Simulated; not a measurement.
Compare A (`NC#CF`) with its isomer B (`N=C=CF`).

Program: an electronic-structure code. Geometries: PBE0-D4/def2-TZVP. ΔE: electronic, gas phase. CCSD(T)/CBS is the MP2 limit (def2-TZVPP, def2-QZVPP) plus CCSD(T) − MP2 in def2-TZVPP, frozen cores. Functionals use def2-TZVPP. B3LYP here is the variant with VWN-RPA as its local correlation; programs differ in this. One conformer a species, not always the lowest.

Q: Which is lower in electronic energy at CCSD(T)/CBS, and by how much? (Estimate.)

A: Computed: B, by 86.8 kJ/mol.

Q: Give E(B) − E(A) in kJ/mol with B3LYP, LDA (SPW92), MP2/def2-TZVPP, CCSD/def2-TZVPP, CCSD(T)/def2-TZVPP, B2PLYP, HF/def2-TZVPP. (An estimate is asked.)

A: Computed: B3LYP -96.2, LDA (SPW92) -84.0, MP2/def2-TZVPP -78.6, CCSD/def2-TZVPP -87.7, CCSD(T)/def2-TZVPP -91.2, B2PLYP -90.6, HF/def2-TZVPP -84.9. None reverses the order clearly.

Q: Does the order hold for the free energy at 298.15 K (harmonic terms from PBE0-D4)? (An estimate is asked.)

A: Computed: Yes: G(B) − G(A) = -88.1 kJ/mol, for one conformer each.

Largest T1 diagnostic: 0.014.

From r2SCAN to r2SCAN0 (25 % exact exchange), in def2-TZVPP and without D4, E(B) − E(A) moves by +10.3 kJ/mol. Leaving LDA and LC-ωPBE aside and taking each functional with its dispersion term where it has one, the values, not all of them listed here, spread over 24.5 kJ/mol, from B97M-V to PBE-QIDH. LDA lies +13.7 kJ/mol from PBE without D4.

Wall-clock times of runs on species here (6 atoms): LC-wPBE/def2-TZVPP single point (2 runs), 0.9 s each; B97M-V/def2-TZVPP single point (2 runs), 1.9 to 2 s each; CCSD(T)/def2-TZVPP single point (2 runs), 8 to 8.5 s each; PBE0-D4/def2-TZVP vibrational analysis (2 runs), 27 to 45 s each. They ran on 2 threads of Intel Xeon 6975P-C. The hosts were shared with other jobs. The program was a development build.
